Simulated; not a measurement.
Program: an electronic-structure code.

Input file:

```yaml
crystal:
  periodic: [false, false, false]
  atoms:
    - { symbol: B, position_ang: [0.215447, 0.074572, -0.000169] }
    - { symbol: O, position_ang: [0.45356, -0.241231, 1.299194] }
    - { symbol: H, position_ang: [-0.313705, -0.520437, 1.791583] }
    - { symbol: H, position_ang: [1.155798, 0.430319, -0.654854] }
    - { symbol: "N", position_ang: [-1.049065, 0.006492, -0.600749] }
    - { symbol: H, position_ang: [-1.891927, -0.279279, -0.134391] }
    - { symbol: H, position_ang: [-1.187008, 0.248165, -1.564013] }
basis:
  gaussian: { orbitals: def2-SVP }
hamiltonian:
  xc: { name: BHLYP }
neb:
  order_check: false
  images: 1
  f_tol: 0.05
  max_iterations: 8
  climbing: true
  final_atoms:
    - { symbol: B, position_ang: [-0.96502694, -1.11428644, -1.80054135] }
    - { symbol: O, position_ang: [0.54739253, 0.38242025, 1.2367361] }
    - { symbol: H, position_ang: [0.76052934, -0.40653069, 1.73330352] }
    - { symbol: H, position_ang: [1.38169601, 0.68593275, 0.88140079] }
    - { symbol: "N", position_ang: [-1.35021639, -0.18807932, -0.88428657] }
    - { symbol: H, position_ang: [-2.2426389, 0.28115256, -0.92803277] }
    - { symbol: H, position_ang: [-0.74863565, 0.07799189, -0.10197872] }
  initial_path:
    images:
      - { positions_ang: [[0.215447, 0.074572, -0.000169], [0.45356, -0.241231, 1.299194], [-0.313705, -0.520437, 1.791583], [1.155798, 0.430319, -0.654854], [-1.049065, 0.006492, -0.600749], [-1.891927, -0.279279, -0.134391], [-1.187008, 0.248165, -1.564013]] }
      - { positions_ang: [[0.00137543, -0.01802031, -0.00227162], [0.92712928, 0.02467028, 1.3142654], [0.00674166, -0.19391625, 1.66798727], [1.38993229, -0.07885279, 0.0159098], [-1.34127881, -0.00749355, -0.77658619], [-2.04563809, -0.78535266, -0.62668177], [-1.55516175, 0.77756628, -1.45602189]] }
      - { positions_ang: [[-0.96502694, -1.11428644, -1.80054135], [0.54739253, 0.38242025, 1.2367361], [0.76052934, -0.40653069, 1.73330352], [1.38169601, 0.68593275, 0.88140079], [-1.35021639, -0.18807932, -0.88428657], [-2.2426389, 0.28115256, -0.92803277], [-0.74863565, 0.07799189, -0.10197872]] }
  spring: -5.0
```

Launched with:

```bash
$ dft run input.yaml --threads 1 --pin off --max-ram 2048MiB --backend cpu --events-out ev --progress --plain --runs-dir out
```

**Question.** Does this input run?

**Answer.** The program refused the input.

```
Error: invalid value for `neb.spring`: must be finite and > 0; got -5 eV/Å²
```

The BHLYP/def2-SVP path search behind this (7 atoms in its input) lasted 0.03 s of wall time on one thread of Arm Neoverse V1. The host was shared with other jobs. The program was a development build.
